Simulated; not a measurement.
Relaxation of C3H4N (8 atoms, charge -1, multiplicity 1), to a largest force component of 0.015 eV/Å in at most 40 steps.

Method: RKS PBE-D4/def2-SVP.

```xyz
8
Properties=species:S:1:pos:R:3
C 1.202 1.212 0.570
C 0.646 0.151 0.013
N -0.257 -0.348 -0.693
C -1.281 -1.147 -0.544
H 2.235 1.195 0.920
H 0.689 2.171 0.739
H -1.641 -1.671 -1.428
H -1.592 -1.564 0.423
```

Question: Where does it end, and by what steps?

Answer: The run converged. Limits of this set-up: an anion without diffuse functions, the dipole of an ion depends on the origin. After 10 steps the energy has fallen by 0.152 eV; H7 moved furthest, 0.23 Å.

```
step  energy less start (eV)  largest force component (eV/Å)  accepted
   0                  0.0000                           0.981       yes
   1                 -0.0923                           0.591       yes
   2                 -0.1084                           0.495       yes
   3                 -0.1310                           0.275       yes
   4                 -0.1394                           0.362       yes
   5                 -0.1465                           0.298       yes
   6                 -0.1455                           0.350        no
   7                 -0.1491                           0.088       yes
   8                 -0.1497                           0.098       yes
   9                 -0.1519                           0.044       yes
  10                 -0.1521                           0.013       yes
```

```xyz
8
Properties=species:S:1:pos:R:3
C 1.214 1.202 0.569
C 0.811 0.050 -0.028
N -0.173 -0.423 -0.691
C -1.248 -1.168 -0.540
H 2.226 1.313 1.007
H 0.557 2.102 0.666
H -1.810 -1.511 -1.433
H -1.576 -1.565 0.450
```

Run time: 9.8 s on 1 thread of AMD EPYC 9R45 96-Core Processor (Zen 5), on a shared host, peak memory 0.15 GiB.
